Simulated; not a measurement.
We consider rock-salt BaSe, described by PBEsol (plane waves, PAW).

A relaxed, unreconstructed slab of the (100) face has 8 atoms, two equal faces of 21.443 Å² each and an energy of -45162.9610 eV. A bulk cell of 4 atoms with the same orientation and in-plane k mesh has -22581.9205 eV. Energies are extrapolated to zero smearing.

Numerical settings: plane-wave cutoff 500 eV, 6×6×1 k mesh (along the axes of the cell as run), gaussian smearing 0.02 eV, scalar-relativistic PAW data made under PBE.

Worked out: γ = (E_slab − N E_bulk per atom)/2A = [-45162.9610 − 8 × (-22581.9205/4)]/(2 × 21.443) = 0.0205 eV/Å². With 16.022 J/m² per eV/Å² this is 0.33 J/m², or 0.44 eV per surface cell and face.
